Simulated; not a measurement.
The gradient vanishes at this geometry of [C2H3]+ (point group C2v).

```xyz
5

C      0.7509    -0.1157     0.0274
C     -0.4885     0.0762    -0.0178
H      1.8199    -0.2818     0.0663
H     -0.8999     1.0964     0.0181
H     -1.1824    -0.7750    -0.0941
```
Charge +1, spin multiplicity 1.

Question: Minimum or saddle, according to frozen-core MP2/def2-TZVP, restricted?

Answer: First-order saddle, 133i cm⁻¹. Harmonic wavenumbers (cm⁻¹): 133i, 699, 820, 1101, 1164, 1773, 3018, 3093, 3313. The lowest imaginary mode moves mainly H5, H4, H3. Stepping along it and relaxing lowers the energy by 0.354 eV: it rearranges (formed C1–H5), and the point group is then C2v (minimum).
